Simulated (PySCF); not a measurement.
A mixed set of molecules.

All values: wB97X-D/def2-SVPD (PySCF) at PBE0-D3(BJ)/def2-SVP geometries, gas phase, one conformer each. Core orbitals are frozen in the response; Δα² is half the sum of the squared differences of the principal polarisabilities. Atoms past krypton carry effective core potentials.

Task: Rank by polarisability anisotropy Δα, lowest first.
A. SnHEt3 (`[H][Sn]([CH2]C)([CH2]C)[CH2]C`)
B. silylphosphane, `[SiH3]P`
C. `N=O`
D. `[F:1][CH:2]([F:3])[CH2:4][Cl:5]` with F1–C2–C4–Cl5 67° (2-chloro-1,1-difluoroethane)
E. `[CH3:1][S:2][SiH2:3][NH2:4]` with C1–S2–Si3–N4 164°, S2–Si3–N4–H 86° and -57°

Result: C (1.16 Å³), D (1.70 Å³), B (2.82 Å³), E (3.35 Å³), A (3.81 Å³).

Task: Rank by mean static polarisability, highest first.
A. `[SiH3]P` (H5PSi)
B. `C[CH2][SnH]([CH2]C)[CH2]C` (C6H16Sn)
C. `FC(F)CCl` (C2H3ClF2)
D. `CS[SiH2]N` (CH7NSSi)
E. `N=O` (HNO)

Result: B (17.26 Å³), D (10.43 Å³), A (8.66 Å³), C (6.15 Å³), E (2.11 Å³).

Task: Rank by vertical ionisation energy (ΔSCF), highest first.
A. `N=O` (HNO)
B. `[SiH3]P` (H5PSi)
C. `S(C)[SiH2]N` (CH7NSSi)

Result: A (10.55 eV), B (9.89 eV), C (8.93 eV).

All values together:

```csv
SMILES,formula,μ (D),HOMO (eV),LUMO (eV),α (Å³),Δα (Å³),electrons,α per electron (Å³),ΔSCF removal energy (eV)
FC(F)CCl,C2H3ClF2,1.52,-10.96,1.83,6.15,1.70,50,0.123,–
[H][Sn]([CH2]C)([CH2]C)[CH2]C,C6H16Sn,0.76,-9.00,1.97,17.26,3.81,102,0.169,–
CS[SiH2]N,CH7NSSi,0.39,-8.57,1.62,10.43,3.35,50,0.209,8.93
[SiH3]P,H5PSi,0.71,-9.44,1.70,8.66,2.82,34,0.255,9.89
N=O,HNO,1.73,-9.14,-0.92,2.11,1.16,16,0.132,10.55
```

Conformers: `[F:1][CH:2]([F:3])[CH2:4][Cl:5]` with F1–C2–C4–Cl5 67°; `[H][Sn]([CH2]C)([CH2]C)[CH2]C`; `[CH3:1][S:2][SiH2:3][NH2:4]` with C1–S2–Si3–N4 164°, S2–Si3–N4–H 86° and -57°.

A dash marks a removal energy that wasn't run or isn't settled.

Cost: 5 timed runs behind this (TDDFT wB97X-D/def2-SVPD; inputs of 3 to 23 atoms) took 2.7 s to 2.2 min of wall time each (median 40 s), on one thread of Arm Neoverse V1 or Intel Xeon at 2.6 GHz (where recorded). Some hosts were shared with other jobs, which can slow a run.
